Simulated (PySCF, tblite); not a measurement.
# C2H3N3: deprotonation, part 2 of 2

tblite 0.8.0 and PySCF 2.14.0. Atoms count from 0.

## (16) Geometry optimisation with GFN2-xTB

This step treats C₂H₂N₃−, `C1=C[N-]NN=1`.

The job: settings as JSON, then the geometry in Å.

```
{"job": {"kind": "relax", "xc": "GFN2-xTB", "basis": "xTB"}, "charge": -1, "multiplicity": 1}
C     -0.752200    -0.599600     0.250900
C     -0.676600     0.741700    -0.223900
N      0.638000     0.998200    -0.391300
N      1.220800    -0.097400    -0.084500
N      0.454100    -1.105400     0.342800
H     -1.447800     1.474000    -0.401200
H      2.231700    -0.200300    -0.121500
```

Standard output:

```text
step      E/eV     max force
  0    -384.38831    4.293
  1    -384.65534    1.378
  2    -384.71058    0.632
  3    -384.72498    0.256
  4    -384.72792    0.127
  5    -384.72887    0.104
  6    -384.72937    0.081
  7    -384.73001    0.081
  8    -384.73026    0.044
  9    -384.73037    0.024
 10    -384.73041    0.021
 11    -384.73043    0.011
 12    -384.73044    0.004
```

The steps of the relaxation:

```tsv
step	energy from step 0 (eV)	largest force (eV/Å)
0	0.0000	4.2932
1	-0.2670	1.3775
2	-0.3223	0.6324
3	-0.3367	0.2558
4	-0.3396	0.1271
5	-0.3406	0.1041
6	-0.3411	0.0810
7	-0.3417	0.0814
8	-0.3419	0.0436
9	-0.3421	0.0238
10	-0.3421	0.0207
11	-0.3421	0.0107
12	-0.3421	0.0042
```

Distances of close pairs at the start and the end, largest changes first:

```tsv
bond	before (Å)	after (Å)	change (Å)
N2–N3	1.278	1.338	+0.060
C0–N4	1.311	1.342	+0.031
N3–N4	1.337	1.356	+0.020
C1–N2	1.350	1.331	-0.018
C0–C1	1.425	1.443	+0.018
C1–H5	1.078	1.088	+0.010
N3–H6	1.017	1.015	-0.002
```

The end geometry stands in the next job.

## (17) Harmonic vibrations with GFN2-xTB

The job: settings as JSON, then the geometry in Å.

```
{"job": {"kind": "ir", "xc": "GFN2-xTB", "basis": "xTB"}, "charge": -1, "multiplicity": 1}
C     -0.835001    -0.634750     0.271687
C     -0.652857     0.714677    -0.205466
N      0.623646     1.030204    -0.413981
N      1.253664    -0.100998    -0.075172
N      0.424264    -1.094451     0.330266
H     -1.410114     1.470413    -0.405007
H      2.264413    -0.173927    -0.130852
```

Standard output:

```text
mode    cm-1     km/mol
  1     314.9     30.67
  2     607.6     27.94
  3     639.7      0.01
  4     815.1      0.38
  5     891.1     75.15
  6     898.6     30.97
  7     935.8     38.59
  8    1033.5      2.71
  9    1098.9     28.50
 10    1239.9      6.87
 11    1253.7      4.44
 12    1295.8     20.30
 13    1407.7    120.03
 14    2950.1    368.70
 15    3255.9    116.29
ZPE 111.482  H(298)-E 124.108  G(298)-E 42.404 kJ/mol  S 274.03 J/(mol K)
```

Which atoms move in the most intense modes:

```tsv
cm⁻¹	km/mol	atoms
315	30.7	H6 63 %, N3 30 %
891	75.2	C1 29 %, N4 26 %, C0 17 %, H6 12 %
899	31.0	N3 53 %, N4 28 %
936	38.6	N2 38 %, N4 28 %, C1 14 %
1099	28.5	H6 33 %, N3 28 %, N2 14 %, C1 12 %
1408	120.0	C1 43 %, N2 32 %
2950	368.7	H5 93 %
3256	116.3	H6 94 %
```

## (18) Optimising the geometry at PBE0-D3(BJ)/ma-def2-SVP

This step treats C₂H₂N₃−, `C1=C[N-]NN=1`.

The job, as its differences from that of step 17:

```diff
@@ -1,2 +1,2 @@
-{"job": {"kind": "ir", "xc": "GFN2-xTB", "basis": "xTB"}, "charge": -1, "multiplicity": 1}
+{"job": {"xc": "PBE0", "basis": "ma-def2-SVP", "d3": "d3bj", "grid": 1, "kind": "geom"}, "charge": -1, "multiplicity": 1}
 C     -0.835001    -0.634750     0.271687
```

Standard output:

```text
step   0  E = -241.15916919  max force = 0.017318
step   1  E = -241.13988886  max force = 0.101619
step   2  E = -241.15396859  max force = 0.035384
step   3  E = -241.15685369  max force = 0.033730
step   4  E = -241.15987939  max force = 0.004343
step   5  E = -241.15991105  max force = 0.002405
step   6  E = -241.15993219  max force = 0.000821
step   7  E = -241.15993413  max force = 0.000168
optimisation converged
```

Wall time 21 s (1 thread of Arm Neoverse V1, shared host).

Step by step: (the energy doesn't fall at every step)

```tsv
step	energy from step 0 (eV)	largest force component (eV/Å)
0	0.0000	0.8905
1	0.5246	5.2255
2	0.1415	1.8195
3	0.0630	1.7345
4	-0.0193	0.2233
5	-0.0202	0.1237
6	-0.0208	0.0422
7	-0.0208	0.0086
```

Distances of close pairs at the start and the end, largest changes first:

```tsv
bond	before (Å)	after (Å)	change (Å)
N2–N3	1.338	1.317	-0.021
C0–N4	1.342	1.356	+0.014
N3–N4	1.356	1.344	-0.012
C1–N2	1.331	1.337	+0.006
C0–C1	1.443	1.437	-0.006
C1–H5	1.088	1.093	+0.005
N3–H6	1.015	1.012	-0.003
```

The next job starts from the end point, and lists it.

```tsv
at the end point	value
point group (found at 0.08 Å tolerance)	Cs
rotational constants (GHz, main isotopes)	10.715, 10.123, 5.205
```

## (19) Harmonic vibrations (C2H2N3−, C1=C[N-]NN=1): PBE0-D3(BJ)/ma-def2-SVP

The job: settings as JSON, then the geometry in Å.

```
{"job": {"xc": "PBE0", "basis": "ma-def2-SVP", "d3": "d3bj", "grid": 2, "kind": "hessian"}, "charge": -1, "multiplicity": 1}
C      1.323843     0.966770    -0.432562
C      1.122590    -0.363620     0.071387
N     -0.168745    -0.668598     0.239001
N     -0.762305     0.441819    -0.148384
N      0.054906     1.430643    -0.550097
H      1.876757    -1.115341     0.318649
H     -1.770092     0.532375    -0.138280
```

Standard output:

```text
coarse grid: 6600 points
cycle   1  E = -241.0365474229  dE =  9.066e-01  |g| = 5.629e-01  |ddm| = 4.153e+00
cycle   2  E = -240.4989917665  dE =  5.376e-01  |g| = 1.442e+00  |ddm| = 5.270e+01
cycle   3  E = -241.1307220563  dE = -6.317e-01  |g| = 1.335e-01  |ddm| = 5.022e+01
cycle   4  E = -241.1323836423  dE = -1.662e-03  |g| = 1.152e-01  |ddm| = 9.389e-01
cycle   5  E = -241.1352985089  dE = -2.915e-03  |g| = 1.493e-02  |ddm| = 2.795e-01
cycle   6  E = -241.1353352109  dE = -3.670e-05  |g| = 8.911e-03  |ddm| = 8.096e-02
cycle   7  E = -241.1353520215  dE = -1.681e-05  |g| = 2.878e-03  |ddm| = 1.906e-02
cycle   8  E = -241.1353538685  dE = -1.847e-06  |g| = 1.143e-03  |ddm| = 1.650e-02
final grid: 66136 points
cycle   9  E = -241.1599425415  dE = -1.217e-05  |g| = 5.672e-03  |ddm| = 7.419e-02
cycle  10  E = -241.1599380123  dE =  4.529e-06  |g| = 7.282e-03  |ddm| = 8.084e-02
cycle  11  E = -241.1599505434  dE = -1.253e-05  |g| = 1.450e-03  |ddm| = 2.875e-02
cycle  12  E = -241.1599510681  dE = -5.247e-07  |g| = 1.814e-04  |ddm| = 1.096e-02
cycle  13  E = -241.1599510749  dE = -6.861e-09  |g| = 5.027e-05  |ddm| = 9.273e-04
cycle  14  E = -241.1599510751  dE = -1.643e-10  |g| = 4.332e-05  |ddm| = 2.501e-04
cycle  15  E = -241.1599510755  dE = -4.508e-10  |g| = 5.398e-06  |ddm| = 8.199e-05
cycle  16  E = -241.1599510756  dE = -7.674e-12  |g| = 2.360e-06  |ddm| = 6.655e-05
converged SCF energy = -241.1599510756

mode    cm-1
  1     421.1
  2     690.9
  3     716.5
  4     856.9
  5     944.4
  6     987.3
  7    1049.4
  8    1099.5
  9    1214.3
 10    1258.7
 11    1333.7
 12    1376.0
 13    1497.5
 14    3212.4
 15    3670.1
ZPE 121.594  H(298)-E 133.524  G(298)-E 52.944 kJ/mol  S 270.27 J/(mol K)
```

Wall time 2.2 min (1 thread of Arm Neoverse V1, shared host); peak memory 1.4 GiB.

Zero-point energy 121.59 kJ/mol (xTB gave 111.48).

## (20) Single point (C2H2N3−, C1=C[N-]NN=1): wB97X-D3(BJ)/ma-def2-TZVP

Geometry: PBE0-D3(BJ)/ma-def2-SVP.

The job, as its differences from that of step 19:

```diff
@@ -1,2 +1,2 @@
-{"job": {"xc": "PBE0", "basis": "ma-def2-SVP", "d3": "d3bj", "grid": 2, "kind": "hessian"}, "charge": -1, "multiplicity": 1}
+{"job": {"kind": "sp", "xc": "wB97X", "basis": "ma-def2-TZVP", "d3": "d3bj", "grid": 2}, "charge": -1, "multiplicity": 1}
 C      1.323843     0.966770    -0.432562
```

Standard output:

```text
coarse grid: 6600 points
cycle   1  E = -241.6859876612  dE =  1.033e+00  |g| = 5.660e-01  |ddm| = 2.460e+00
cycle   2  E = -241.6874874820  dE = -1.500e-03  |g| = 6.585e-01  |ddm| = 5.841e+00
cycle   3  E = -241.7795643126  dE = -9.208e-02  |g| = 7.573e-02  |ddm| = 3.694e+00
cycle   4  E = -241.7808109150  dE = -1.247e-03  |g| = 3.887e-02  |ddm| = 3.970e-01
cycle   5  E = -241.7812259194  dE = -4.150e-04  |g| = 1.211e-02  |ddm| = 1.289e-01
cycle   6  E = -241.7812866862  dE = -6.077e-05  |g| = 4.631e-03  |ddm| = 9.066e-02
cycle   7  E = -241.7812973454  dE = -1.066e-05  |g| = 2.474e-03  |ddm| = 4.269e-02
cycle   8  E = -241.7813003595  dE = -3.014e-06  |g| = 8.288e-04  |ddm| = 1.623e-02
final grid: 66136 points
cycle   9  E = -241.7651092066  dE = -3.046e-05  |g| = 2.147e-03  |ddm| = 4.733e-02
cycle  10  E = -241.7651100089  dE = -8.022e-07  |g| = 1.638e-03  |ddm| = 5.828e-03
cycle  11  E = -241.7651105493  dE = -5.404e-07  |g| = 5.342e-04  |ddm| = 2.440e-03
cycle  12  E = -241.7651106279  dE = -7.855e-08  |g| = 2.497e-04  |ddm| = 1.976e-03
cycle  13  E = -241.7651106503  dE = -2.240e-08  |g| = 5.798e-05  |ddm| = 7.464e-04
cycle  14  E = -241.7651106540  dE = -3.769e-09  |g| = 2.664e-05  |ddm| = 5.308e-04
converged SCF energy = -241.7651106540
```

Run time: 8.7 s. Hardware: 1 thread of Arm Neoverse V1, shared host; peak memory 0.61 GiB.

## (21) Single point (C₂H₂N₃−, C1=C[N-]NN=1): wB97X-D3(BJ)/ma-def2-TZVP in toluene

Geometry: PBE0-D3(BJ)/ma-def2-SVP.

The job, as its differences from that of step 20:

```diff
@@ -1,2 +1,2 @@
-{"job": {"kind": "sp", "xc": "wB97X", "basis": "ma-def2-TZVP", "d3": "d3bj", "grid": 2}, "charge": -1, "multiplicity": 1}
+{"job": {"kind": "sp", "xc": "wB97X", "basis": "ma-def2-TZVP", "d3": "d3bj", "grid": 2, "solvent": "toluene"}, "charge": -1, "multiplicity": 1}
 C      1.323843     0.966770    -0.432562
```

Standard output:

```text
final grid: 66136 points
cycle   1  E = -241.8258625601  dE = -1.162e-03  |g| = 2.892e-02  |ddm| = 1.008e+00
cycle   2  E = -241.8259165793  dE = -5.402e-05  |g| = 3.019e-02  |ddm| = 1.985e-01
cycle   3  E = -241.8261226105  dE = -2.060e-04  |g| = 4.124e-03  |ddm| = 6.442e-02
cycle   4  E = -241.8261286971  dE = -6.087e-06  |g| = 2.021e-03  |ddm| = 4.774e-02
cycle   5  E = -241.8261303292  dE = -1.632e-06  |g| = 4.617e-04  |ddm| = 2.809e-02
cycle   6  E = -241.8261304104  dE = -8.128e-08  |g| = 2.625e-04  |ddm| = 3.968e-03
cycle   7  E = -241.8261304338  dE = -2.336e-08  |g| = 6.617e-05  |ddm| = 1.225e-03
cycle   8  E = -241.8261304385  dE = -4.694e-09  |g| = 4.111e-05  |ddm| = 4.040e-04
converged SCF energy = -241.8261304385
```

Run time: 8.2 s. Hardware: 1 thread of Arm Neoverse V1, shared host; peak memory 0.64 GiB.

## (22) Single point (C₂H₂N₃−, C1=C[N-]NN=1): wB97X-D3(BJ)/ma-def2-TZVP in acetone

Geometry: PBE0-D3(BJ)/ma-def2-SVP.

The job, as its differences from that of step 21:

```diff
@@ -1,2 +1,2 @@
-{"job": {"kind": "sp", "xc": "wB97X", "basis": "ma-def2-TZVP", "d3": "d3bj", "grid": 2, "solvent": "toluene"}, "charge": -1, "multiplicity": 1}
+{"job": {"kind": "sp", "xc": "wB97X", "basis": "ma-def2-TZVP", "d3": "d3bj", "grid": 2, "solvent": "acetone"}, "charge": -1, "multiplicity": 1}
 C      1.323843     0.966770    -0.432562
```

Standard output:

```text
final grid: 66136 points
cycle   1  E = -241.8692741746  dE = -4.118e-03  |g| = 4.920e-02  |ddm| = 1.488e+00
cycle   2  E = -241.8696499610  dE = -3.758e-04  |g| = 4.739e-02  |ddm| = 3.396e-01
cycle   3  E = -241.8701662131  dE = -5.163e-04  |g| = 8.371e-03  |ddm| = 9.169e-02
cycle   4  E = -241.8702025029  dE = -3.629e-05  |g| = 4.293e-03  |ddm| = 9.522e-02
cycle   5  E = -241.8702116537  dE = -9.151e-06  |g| = 1.035e-03  |ddm| = 4.836e-02
cycle   6  E = -241.8702123077  dE = -6.540e-07  |g| = 6.204e-04  |ddm| = 8.447e-03
cycle   7  E = -241.8702125035  dE = -1.958e-07  |g| = 1.731e-04  |ddm| = 3.824e-03
cycle   8  E = -241.8702125354  dE = -3.185e-08  |g| = 8.755e-05  |ddm| = 1.484e-03
cycle   9  E = -241.8702125391  dE = -3.695e-09  |g| = 1.958e-05  |ddm| = 3.552e-04
converged SCF energy = -241.8702125391
```

It took 9.5 s on 1 thread of Arm Neoverse V1, shared host; peak memory 0.64 GiB.

## (23) Deprotonation: wB97X-D3(BJ)/ma-def2-TZVP

This step combines the energies above: geometries from PBE0-D3(BJ)/ma-def2-SVP, zero-point and thermal terms from PBE0-D3(BJ)/ma-def2-SVP.

The job: settings as JSON, then the geometry in Å.

```
{"job": {"kind": "ac", "geom": {"xc": "PBE0", "basis": "ma-def2-SVP", "d3": "d3bj", "grid": 1}, "hess": 1, "level": {"xc": "wB97X", "basis": "ma-def2-TZVP", "d3": "d3bj", "solvents": ["toluene", "acetone"]}}, "charge": 0, "multiplicity": 1}
C     -0.768463    -0.593494     0.256198
C     -0.665829     0.733050    -0.200855
N      0.620528     1.005798    -0.394459
N      1.223293    -0.112015    -0.063857
N      0.457336    -1.101510     0.331462
H     -1.642534    -1.182511     0.524123
H     -1.436829     1.475707    -0.392410
H      2.231312    -0.206177    -0.110450
```

Output (the driver's rows laid out field by field):

```text
deprotonation site by site, wB97X-D3(BJ)/ma-def2-TZVP // PBE0-D3(BJ)/ma-def2-SVP

row 1
  formula                 C2H2N3
  charge                  -1
  multiplicity            1
  smiles                  c1c[n-]nn1
  kept                    yes
  pieces                  1
  point_group             C2v
  atom                    3
  element                 N
  electronic              1491.52
  enthalpy                1458.76
  free_energy             1426.68
  solution                toluene 1288.7, acetone 1196.39
  share_gas               1.0
  share_solution          toluene 1.0, acetone 1.0

row 2
  formula                 C2H2N3
  charge                  -1
  multiplicity            1
  smiles                  C1=C[N-]NN=1
  kept                    yes
  pieces                  1
  point_group             Cs
  atom                    0
  element                 C
  electronic              1684.01
  enthalpy                1652.28
  free_energy             1617.69
  solution                toluene 1471.9, acetone 1370.57
  share_gas               3.439e-34
  share_solution          toluene 8.031e-33, acetone 3.055e-31
```

Wall time 11 min (1 thread of Arm Neoverse V1, shared host); peak memory 0.64 GiB.

Energy needed to remove a proton (kJ/mol, gas phase, 298 K for the thermal columns):

```tsv
site	product	electronic	enthalpy	free energy
N3	c1c[n-]nn1	1491.5	1458.8	1426.7
C0	C1=C[N-]NN=1	1684.0	1652.3	1617.7
```

Free energies in a continuum (kJ/mol, same sign; the bare proton is left unsolvated, so these are no solution acidities or basicities): acetone: N3 1196.4, C0 1370.6; toluene: N3 1288.7, C0 1471.9.

## (24) Outcome

The summary covers parts 1 to 2.

```
                                           quantity                  value
          strongest single infrared mode (GFN2-xTB)    696 cm⁻¹, 64 km/mol
                       zero-point energy (GFN2-xTB)          36.2 kcal/mol
                                        point group                    C2v
               rotational constants (main isotopes)  10.34, 9.94, 5.07 GHz
ΔH of deprotonation, N3 (wB97X-D3(BJ)/ma-def2-TZVP)          1458.8 kJ/mol
ΔH of deprotonation, C0 (wB97X-D3(BJ)/ma-def2-TZVP)          1652.3 kJ/mol
```

No mode is imaginary among the 18: a minimum at this level. The strongest single mode, at 696 cm⁻¹, moves mainly H7. GFN2-xTB is a fitted tight-binding method: band positions and strengths are rough. Its intensities can rank the bands wrongly. Relaxing lowered the energy by 0.022 eV in 3 steps; the close pair that moved most is C0–H5, from 1.069 to 1.088 Å (PBE0/ma-def2-SVP). At wB97X-D3(BJ)/ma-def2-TZVP the ΔH of deprotonation runs from 1458.8 kJ/mol (N3) to 1652.3 kJ/mol (C0).
